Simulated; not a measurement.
Relaxed structures of C₃H₆N (charge +1), singlet (PBE0-D4/def2-TZVP; forces vanish, vibrations not checked; lower isomers may exist, and structures with a doubtful reference or unclear bonds are left out; Å). Program: an electronic-structure code. Basis: def2-TZVPP. Cores are frozen in the correlated methods.

Problem. Rank them by CCSD(T) energy, lowest first, and give each one's height above the lowest. Links in brackets join atoms within 1.22 times the sum of their covalent radii (1.1 for two metals). (To be estimated.)
A.
C₃H₆N ([CH3][C][C][NH3]), total charge +1
```
10
angstrom
C 0.2750 -0.3997 0.3311
C -0.2846 0.4137 -0.3427
N -0.9394 1.3652 -1.1310
C 0.9505 -1.3813 1.1443
H -1.7780 0.9723 -1.5786
H -1.2408 2.1750 -0.5729
H -0.3297 1.7192 -1.8800
H 1.2290 -2.2459 0.5383
H 1.8553 -0.9522 1.5797
H 0.2968 -1.7156 1.9527
```
B.
C₃H₆N ([CH2][N][CH][CH3]), total charge +1
```
10
angstrom
C -0.8148 1.1746 -1.0520
C -0.7139 0.6226 0.3122
N 0.1188 -0.2405 0.6595
C 0.9474 -1.0985 1.0020
H -1.8289 0.9922 -1.4229
H -0.6979 2.2618 -0.9933
H -0.0799 0.7498 -1.7317
H -1.3958 0.9692 1.0923
H 1.9202 -0.7893 1.3839
H 0.6964 -2.1559 0.9212
```
C.
C₃H₆N ([CH3][C][N][CH3]), total charge +1
```
10
angstrom
C -0.9333 1.3563 -1.1237
C -0.2620 0.3806 -0.3153
N 0.2712 -0.3944 0.3268
C 0.9361 -1.3604 1.1270
H -1.8166 0.9009 -1.5792
H -1.2354 2.1985 -0.4953
H -0.2539 1.7054 -1.9059
H 1.2016 -2.2085 0.4958
H 1.8321 -0.9035 1.5474
H 0.2602 -1.6748 1.9224
```

Solution. The calculation gives: C (0.000 eV), B (0.583 eV), A (1.550 eV). Heights count from the lowest.

No T1 diagnostic of these runs exceeds 0.017.

For scale, one of the runs: CCSD(T)/def2-TZVPP, 208 basis functions, launched by `dft run in.yaml --threads 2 --pin off --events-out ev --progress --plain --max-ram 4352MiB`. Hardware: 2 CPU threads of an Arm Neoverse V2, shared host. Wall time 80 s; peak host memory 2.9 GiB.
